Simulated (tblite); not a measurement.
Species: Cc-HOCHC(O)H radical, C2H3O2 (doublet state).
Numbering: `[O:1]=[CH:2][CH:3][OH:4]` (hydrogens: H5 on C2; H6 on C3; H7 on O4)

Geometry (GFN2-xTB, Å), atoms numbered from 1 in this order:
```xyz
7
C2H3O2 angstrom
O      1.2275    1.0330   -0.1458
C      0.8553   -0.1460   -0.0841
C     -0.5209   -0.4403    0.0567
O     -1.3616    0.5797    0.1166
H      1.5577   -0.9855   -0.1346
H     -0.9527   -1.4239    0.1200
H     -0.8020    1.3880    0.0442
```

All values are computed: GFN2-xTB (tblite) harmonic vibrations without scaling, gas phase. Errors from tens to a few hundred cm⁻¹ against measured bands are possible. One conformer, not necessarily the lowest. Open shells enter through the occupations alone, without spin polarisation, and single modes of such species can be off by tens of per cent.

Harmonic wavenumbers (cm⁻¹): 230.7, 374.1, 589.7, 765.2, 804.1, 867.7, 1049.9, 1118.7, 1243.5, 1332.3, 1443.0, 1565.9, 2889.1, 3127.5, 3159.2.

A = 21442, B = 7064, C = 5313 MHz; mass 59.013 u (most abundant isotopes); point group Cs, symmetry number 1; spin multiplicity 2.

**Question.** What is the zero-point energy?

**Answer.** ½Σν̃ = 10280 cm⁻¹ = 122.98 kJ/mol.

**Question.** What is S at 298.15 K and 1 bar for an ideal gas of classical rigid rotors and harmonic oscillators?

**Answer.** Translation 159.71, rotation 98.35, vibration 17.66, spin (R ln 2) 5.76: S = 281.5 J/(mol K).

**Question.** And Cp and H(298.15 K) − H(0)?

**Answer.** Cp = 63.91 J/(mol K), of which vibrations give 30.65 (their classical limit is 15 R = 124.7); H(298.15 K) − H(0) = 13.41 kJ/mol without the zero-point energy, 3.49 from vibrations.

**Question.** What must be added to the electronic energy to get the Gibbs energy at 298.15 K and 1 bar?

**Answer.** ZPE + [H(298.15 K) − H(0)] − T·S = 122.98 + 13.41 − 83.92 = 52.47 kJ/mol.

**Question.** How do the functions run with temperature in this model?

**Answer.** 
```json
{"T (K)": "100", "S (J/(mol K))": "229.1", "Cp (J/(mol K))": "38.1", "H − H(0) (kJ/mol)": "3.45", "G − H(0) (kJ/mol)": "-19.46", "ln q(vib)": "0.04"}
{"T (K)": "200", "S (J/(mol K))": "259.0", "Cp (J/(mol K))": "49.9", "H − H(0) (kJ/mol)": "7.83", "G − H(0) (kJ/mol)": "-43.97", "ln q(vib)": "0.31"}
{"T (K)": "300", "S (J/(mol K))": "281.9", "Cp (J/(mol K))": "64.2", "H − H(0) (kJ/mol)": "13.53", "G − H(0) (kJ/mol)": "-71.04", "ln q(vib)": "0.72"}
{"T (K)": "500", "S (J/(mol K))": "321.0", "Cp (J/(mol K))": "89.8", "H − H(0) (kJ/mol)": "29.06", "G − H(0) (kJ/mol)": "-131.44", "ln q(vib)": "1.82"}
{"T (K)": "800", "S (J/(mol K))": "368.9", "Cp (J/(mol K))": "113.5", "H − H(0) (kJ/mol)": "59.91", "G − H(0) (kJ/mol)": "-235.21", "ln q(vib)": "3.68"}
{"T (K)": "1000", "S (J/(mol K))": "395.4", "Cp (J/(mol K))": "123.5", "H − H(0) (kJ/mol)": "83.66", "G − H(0) (kJ/mol)": "-311.69", "ln q(vib)": "4.92"}
```

q(vib) and H(0) count from the zero-point level.

**Question.** Which modes carry the vibrational entropy at 298.15 K?

**Answer.** 230.7 cm⁻¹: 7.84; 374.1 cm⁻¹: 4.45; 589.7 cm⁻¹: 1.96; 765.2 cm⁻¹: 0.99; 804.1 cm⁻¹: 0.85; 867.7 cm⁻¹: 0.66 J/(mol K); the other 9 give 0.91 together.

Hindered rotation and anharmonicity are outside this model. Other conformers, if any are populated, would add a mixing term that is left out.

Cost: the GFN2-xTB harmonic vibrations run behind this (7 atoms in its input) took 0.05 s of wall time on one thread of Arm Neoverse V2. The host was shared with other jobs.
